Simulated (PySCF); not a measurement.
# Static response to an electric field

Species: C₅H₆.
Geometry (PBE0-D3(BJ)/def2-SVP, Å), atoms numbered from 1 in this order:
```xyz
11
C5H6 angstrom
C      1.917    0.177   -0.240
C      0.740    0.007    0.367
C     -0.565   -0.088   -0.327
C     -1.835    0.380    0.338
C     -1.695   -0.904    0.250
H      1.986    0.259   -1.330
H      2.850    0.240    0.325
H      0.700   -0.071    1.461
H     -0.484   -0.004   -1.423
H     -2.402    1.252    0.654
H     -2.057   -1.912    0.438
```

Level: PBE0/def2-SVPD (PySCF), static field, nuclei fixed, core orbitals frozen in the response. The polarisability tensor in these axes (au):

```
x   78.19  3.60 -8.37
y    3.60 50.95 -0.85
z   -8.37 -0.85 49.68
```

Problem. Give the principal values, the mean and the anisotropy Δα = √{½[(α1 − α2)² + (α2 − α3)² + (α1 − α3)²]}.

Solution. Principal values 47.40, 50.50 and 80.92 au; mean 59.61 au = 8.83 Å³ = 9.83 × 10⁻⁴⁰ C²·m²/J; Δα = 32.08 au (54 % of the mean).

Problem. What is the dipole moment, and where does it point?

Solution. (-0.90, -0.12, 0.25) D, 0.94 D in size, pointing from the negative to the positive side. Measured along this direction, the outermost atoms are H7 at the negative end and H10 and H11 at the positive end.

Problem. What molar refraction does this α imply?

Solution. Lorentz–Lorenz: R = (4π/3)N_A α = 2.5225 cm³/(mol·Å³) × 8.83 Å³ = 22.3 cm³/mol, in the limit of long wavelengths.

Problem. Find the Langevin capture rate constant for O2+ (31.990 u) meeting this molecule (66.047 u), k = 2.342 × 10⁻⁹ cm³/s × √(α in Å³ / reduced mass in u).

Solution. The reduced mass is 21.55 u, so k = 1.50 × 10⁻⁹ cm³/s. The formula leaves out the permanent dipole, which adds to the capture rate.

Problem. What are the principal values of the traceless quadrupole moment, Θ = ½Σq(3rr − r²1), about the centre of nuclear charge?

Solution. -0.91, -0.28, 1.18 D·Å. The values depend on the origin, since the dipole doesn't vanish. The electronic extent ⟨r²⟩ about the same centre is 446 bohr², a root-mean-square distance of 1.86 Å for the 36 electrons.

The structure is a single PBE0-D3(BJ)/def2-SVP conformer in the gas phase; no vibrational or solvent corrections.

These values come from a run that also computed excited states and ΔSCF ions. The run took 33 s on one thread, x86-64 server (shared host).
